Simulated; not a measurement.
System: MgSiP2 (I-42d, No. 122). Method: LDA (plane waves, PAW).

Settings: plane-wave cutoff 520 eV, 8×8×8 k mesh, Fermi–Dirac smearing 0.01 eV, scalar-relativistic PAW data made under PBE.

Response to compression and expansion:

Shape and atoms are relaxed at each volume.

```
V (Å³/atom)  P (GPa)  direct gap at Γ (eV)   c (Å)  a (Å)
-----------  -------  --------------------  ------  -----
19.457          3.34                 0.935   9.764  5.647
19.862          1.61                 1.038   9.921  5.660
20.267          0.00                 1.124  10.052  5.680
20.673         -1.48                 1.196  10.164  5.705
21.078         -2.83                 1.261  10.270  5.730
```

A straight line through the gaps at Γ against ln V gives a volume deformation potential dE_g(Γ)/d ln V of 4.1 eV: the gap at Γ narrows under compression.

Note: the relaxation could not lower the start's symmetry, so the cell can be a saddle point above a distorted one.
